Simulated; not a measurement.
Basis-set series for C$_{3}$H$_{3}$F$_{3}$ (`F[C@H]1[C@H](F)[C@H]1F`). Total charge 0; spin multiplicity 1. The structure was optimised at the PBE0-D4/def2-TZVP level.

```json
{"functional": "PBE0-D4", "basis": "def2-TZVPP", "functions": "228", "energy (Eh)": "-415.34620", "HOMO (eV)": "-8.59", "LUMO (eV)": "0.37"}
{"functional": "PBE0-D4", "basis": "def2-QZVPP", "functions": "432", "energy (Eh)": "-415.36774", "HOMO (eV)": "-8.64", "LUMO (eV)": "0.13"}
{"functional": "ωB97M-V", "basis": "def2-TZVPP", "functions": "228", "energy (Eh)": "-415.64499", "HOMO (eV)": "-10.95", "LUMO (eV)": "2.33"}
{"functional": "ωB97M-V", "basis": "def2-QZVPP", "functions": "432", "energy (Eh)": "-415.66536", "HOMO (eV)": "-11.00", "LUMO (eV)": "1.69"}
```

**Question.** Give the rows for def2-SVP. (Best estimate.)

**Answer.** Computed: 
| functional | basis | functions | energy (Eh) | HOMO (eV) | LUMO (eV) |
| --- | --- | --- | --- | --- | --- |
| PBE0-D4 | def2-SVP | 99 | -414.85280 | -8.47 | 0.81 |
| ωB97M-V | def2-SVP | 99 | -415.13898 | -10.81 | 2.91 |

Positive LUMOs are unbound and depend on the basis.

Wall-clock times of runs on this molecule (9 atoms): PBE0-D4/def2-SVP single point, 0.75 s; PBE0-D4/def2-QZVPP single point, 5.5 s; wB97M-V/def2-TZVPP single point, 7.5 s; PBE0-D4/def2-TZVP vibrational analysis, 1.7 min. They ran on 4 threads of Arm Neoverse V1. The hosts were shared with other jobs. The program was a development build.
